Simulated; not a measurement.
Rock-salt SnTe (cubic form, which distorts at low temperature) was calculated with LC-ωPBE (PAW).

Excerpt of the program's output:

```
WARN output.stress: scf.exx.energy_threshold = 1e-6 eV is looser than the 2e-8 eV advised for a stress under a hybrid functional (1e-8 eV for each atom of the …
Crystal: 2 atoms, lattice volume = 63.312 Å³
Basis set: ecut = 460 eV, 1411 PW (Γ), exchange–correlation on 64×64×64 points (8 copies of the dense FFT grid, shifted against one another)
Bands: 19, of which v1, the nominal top of the filled ones, is band 15 counted from 1 (14 counted from 0)
Symmetry: 48 space group operations
Space group: Fm-3m (ITA 225), of the structure as read, at distance tolerance 4.0e-5 Å
k-points: 29 of 512
SCF iter   1: F=—  HF=-13004.734286 eV  |F-HF|=—  |Δ(HF+E_count)|=         —  Δρ=9.82e-4  dr2=4.73e-4
SCF iter   2: F=—  HF=-13004.734868 eV  |F-HF|=—  |Δ(HF+E_count)|=   5.83e-4  Δρ=2.84e-4  dr2=4.24e-5
  ...
SCF 1 converged in 7 iterations: F = -13004.734927 eV  dr2 = 1.48e-11
Crystal: 2 atoms, lattice volume = 63.312 Å³
Initial density: handed on by an earlier stage of this run
Functional: x = pbe(κ = 0.804, μ = 0.2195149727645171) + 1 (exact − pbe) at long range (ω = 0.7558904498503081 Å⁻¹), c = pbe(β = 0.06672455060314922)
SCF 2 converged in 7 iterations: F = -13000.144066 eV  dr2 = 4.65e-11
Crystal: 2 atoms, lattice volume = 63.312 Å³
SCF 3 converged in 7 iterations: F = -13000.267943 eV  dr2 = 5.57e-11
Crystal: 2 atoms, lattice volume = 63.312 Å³
Crystal: 2 atoms, lattice volume = 63.312 Å³
Crystal: 2 atoms, lattice volume = 63.312 Å³
SCF iter   3: F=—  HF=-13000.295799 eV  |F-HF|=—  |Δ(HF+E_count)|=  7.82e-11  Δρ=4.64e-7  dr2=5.01e-10
SCF iter   4: F=-13000.295799 eV  HF=-13000.295799 eV  |F-HF|=4.37e-11  |Δ(HF+E_count)|=  3.82e-11  Δρ=2.12e-7  dr2=7.40e-11
SCF 6 converged in 4 iterations: F = -13000.295799 eV  dr2 = 7.40e-11
Free energy (F): -13000.295799 eV
Internal energy: -13000.295799 eV  (E = F + TS)
E sigma→0 (E₀):  -13000.295799 eV
Fermi energy:    9.632586 eV
--- Forces (eV/Å), atoms counted from 1 ---
  atom   1  Sn    -0.00000000    -0.00000000     0.00000000
  atom   2  Te    -0.00000000    -0.00000000    -0.00000000
--- Stress (GPa, compression-positive) ---
        0.000745       0.000000       0.000000
        0.000000       0.000745      -0.000000
       -0.000000       0.000000       0.000745
  P = ⅓ Tr σ = 0.0007 GPa (0.007 kbar)
```

Write an input file that could have produced this run (the log leaves some choices open).

One answer among several that fit: 
Input:
```yaml
crystal:
  lattice:
    - [0.0, 3.16338345, 3.16338345]
    - [3.16338345, 0.0, 3.16338345]
    - [3.16338345, 3.16338345, 0.0]
  atoms:
    - { symbol: Sn, position: [0.0, 0.0, 0.0] }
    - { symbol: Te, position: [0.5, 0.5, 0.5] }
basis:
  ecutwfc: 460
  ecutrho_ratio: 4
  xc_grid: 2
kpoints:
  mp_grid: { grid: [8, 8, 8] }
hamiltonian:
  xc: lc_wpbe
  dispersion: none
  pseudopotentials: { kind: paw }
scf:
  occupations: { method: fermi_dirac, width: 0.01 }
  convergence: { dr2_threshold: 0.0000000002 }
output:
  forces: true
  stress: true
  eigenvalues: true
```

The PAW data were made under PBE.

Note: symmetry holds this phase in the static calculation, where it need not be a minimum.

The program is an electronic-structure code.
